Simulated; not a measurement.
The O2–H6 bond of CH4O (SMILES CO) is stretched (multiplicity 1, the rest rigid).
Geometry at rest (charge 0, multiplicity 1):
```xyz
6

C     -0.630     0.155     0.150
O      0.679    -0.248    -0.229
H     -0.799     0.050     1.228
H     -1.325    -0.502    -0.371
H     -0.846     1.188    -0.143
H      1.317     0.317     0.217
```

Cores are frozen in the correlated methods.

Programs: an electronic-structure code. Values without a source in brackets are computed.

FIC-MRCISD+Q on CASSCF(4,3)/cc-pVTZ, total energies (hartree):

```csv
R (Å),CASSCF,MRCISD,weight c² of the reference
0.962,-115.110758,-115.503517,0.91031
1.684,-114.999118,-115.378821,0.90880
3.079,-114.959887,-115.330339,0.91036
```

Task: Add the Davidson correction (E_MRCISD − E_CASSCF)(1 − c²)/c² and give the energies above the first point at the three levels.

Result: 
Corrections (hartree): -0.038699, -0.038102, -0.036479. Above the first point (kcal/mol):
- R = 1.684 Å: CASSCF 70.1, MRCISD 78.2, with the correction 78.6
- R = 3.079 Å: CASSCF 94.7, MRCISD 108.7, with the correction 110.1

Doubts at one or more of the structures used: active orbitals that take no part (FIC-MRCISD+Q on CASSCF(4,3)/cc-pVTZ).
